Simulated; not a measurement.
Input file:

```yaml
crystal:
  periodic: [false, false, false]
  atoms:
    - {symbol: Mg, position_ang: [-0.967037, 0.000000, 1.128981]}
    - {symbol: Mg, position_ang: [0.961595, 0.000000, -1.231547]}
    - {symbol: H, position_ang: [0.131247, 0.000000, 2.473214]}
basis:
  gaussian: {orbitals: STO-3G, point_charges: [{charge: 1.00, position_ang: [5.203, 0.547, -0.697]}]}
magnetization: {spin_polarized: false, initial_magnetization: 1}
correlation: {active_space: {ras: {orbitals: [2, 1, 6], electrons: 25, max_holes: 2, max_particles: 2}, fixed_orbitals: true}}
```

```sh
$ dft run in.yaml --threads 1 --pin off --events-out ev --progress --plain --max-ram 2393MiB
```

(1) One thing in this input was set wrong on purpose, beside settings that are merely unusual. What is the gravest fault, and what does the program do?

Answers

(1) Electron count of the space is wrong. How the run ends: stopped by an error.
```
178 factors; integrals over basis functions are off by at most 2.1e-4 eV
mean field evaluation 1: about -10736.1653 eV, gradient 7.4e0 eV
mean field evaluation 2: about -10736.3381 eV, gradient 7.9e0 eV
mean field evaluation 4: about -10737.1631 eV, gradient 1.5e0 eV
mean field evaluation 8: about -10737.2324 eV, gradient 4.4e-4 eV
mean field -10737.23240230 eV, -394.5860128269 hartree, gradient 9.2e-6 eV, S^2 0.750000; 0 other end points of the search recorded, 0 dependent functions left out
reference -10737.23240230 eV, -394.5860128269 hartree; 13, 12 occupied and 6, 7 virtual orbitals, 178 factors
Error: 25 electrons in 9 orbitals form no window around the highest filled level of the reference
```

Run time: the calculation behind this (3 atoms in its input) lasted 0.09 s of wall time on one thread of Arm Neoverse V1. The host was shared with other jobs. The program was a development build.
